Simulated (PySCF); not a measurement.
Gas-phase reaction: 6 CH2Cl = CH2Cl2 + 4 HCl + C5H6 (cyclopentadiene)

Method: PySCF energies (xtb for GFN2) plus ideal-gas RRHO corrections (1 bar). † marks an energy on the PBE0/def2-TZVP geometry and frequencies; other levels use their own. CCSD(T) freezes the core. Open shells (unrestricted): CH2Cl (multiplicity 2); the rest are closed-shell singlets. GFN2 has no spin-polarisation term. CH2Cl: computed as isolated molecules; such fragments, hydroxides, amides, oligomers or adducts are transient or little studied in the gas. CCSD(T) isn't extrapolated to the basis-set limit. Warning, point group unlike the PBE0 one: C5H6 (cyclopentadiene) (GFN2-xTB).

```tsv
level	ΔH°(298 K), kJ
CCSD(T)/def2-SVP†	[?]
GFN2-xTB	-1177
PBE/def2-TZVP†	-938
PBE0/def2-QZVP†	-935
PBE0/def2-SVP†	[?]
PBE0/def2-TZVP	-927
ωB97M-V/def2-TZVP†	[?]
```

Question: What belongs in the gaps?

Answer: 
- CCSD(T)/def2-SVP†, ΔH°(298 K), kJ: -1030
- PBE0/def2-SVP†, ΔH°(298 K), kJ: -967
- ωB97M-V/def2-TZVP†, ΔH°(298 K), kJ: -996
